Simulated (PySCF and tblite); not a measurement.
Values are calculated unless marked as measured or tabulated.
**C4H8, numbered as in [CH2:1]=[CH:2][CH2:3][CH3:4]: conformational analysis**

Search: ETKDG and KDG, MMFF94s, GFN2-xTB, 90 starts; geometries at PBE0-D3(BJ)/def2-SVP. Free energies are PBE0-D3(BJ)/def2-TZVP single points with GFN2-xTB rigid-rotor and vibrational terms (modes under about 100 cm⁻¹ blended into free rotors). Symmetry numbers and mirror images are counted. Conformers within 4 kcal/mol (GFN2-xTB free energy) were kept, 5 at most. GIAO shieldings: PBE0/pcSseg-1. Shifts are against TMS (¹H), TMS (¹³C) at the same level; of two unlike H on one atom, a is the less shielded. Programs: PySCF with density fitting and tblite.

Torsions listed: C1–C2–C3–C4. Of a mirror pair one member is shown.

```csv
conformer,shape,symmetry,E(GFN2) kcal/mol,E(DFT) kcal/mol,G(298.15 K) kcal/mol,weight %,dipole D
1,-120°,C1 (pair),0.00,0.08,0.00,70.2,0.41
2,0°,Cs,0.63,0.00,0.51,29.8,0.51
```

Weights (%) against temperature:

| T (K) | 1 | 2 | S(mix) cal/mol/K |
| --- | --- | --- | --- |
| 250 | 70.3 | 29.7 | 2.18 |
| 273.15 | 70.2 | 29.8 | 2.18 |
| 298.15 | 70.2 | 29.8 | 2.18 |
| 323.15 | 70.0 | 30.0 | 2.18 |
| 373.15 | 69.8 | 30.2 | 2.18 |

Averaged shifts at 298.15 K. ¹H: 6.07 (H2, 1H), 5.30 (H1a, 1H), 5.23 (H1b, 1H), 2.02 (H3, 2H), 1.02 (H4, 3H) ppm. ¹³C: 149.8 (C2), 120.8 (C1), 31.2 (C3), 14.7 (C4) ppm.

Coordinates of conformer 1 (Å):

```xyz
12

C     1.899    0.447   -0.602
C     0.751    0.580    0.064
C    -0.229   -0.518    0.337
C    -1.609   -0.241   -0.252
H     2.566    1.297   -0.770
H     2.216   -0.522   -1.001
H     0.472    1.574    0.442
H    -0.325   -0.648    1.430
H     0.167   -1.469   -0.055
H    -1.559   -0.143   -1.347
H    -2.033    0.695    0.145
H    -2.315   -1.052   -0.014
```

Coordinates of conformer 2 (Å):

```xyz
12

C     1.698   -0.317   -0.315
C     0.619   -0.813    0.293
C    -0.809   -0.451    0.017
C    -1.034    0.580   -1.075
H     2.703   -0.647   -0.039
H     1.627    0.433   -1.107
H     0.764   -1.563    1.080
H    -1.263   -0.101    0.962
H    -1.359   -1.379   -0.224
H    -0.641    0.232   -2.043
H    -0.537    1.533   -0.837
H    -2.107    0.787   -1.205
```

Shifts are unscaled: against experiment ¹³C can be off by 15 ppm or more and ¹H by 0.8 ppm.

Search and properties took 19 s on 1 thread of Arm Neoverse V1, shared host (rough), launched as `OMP_NUM_THREADS=1 python ens_run.py task.json out`.
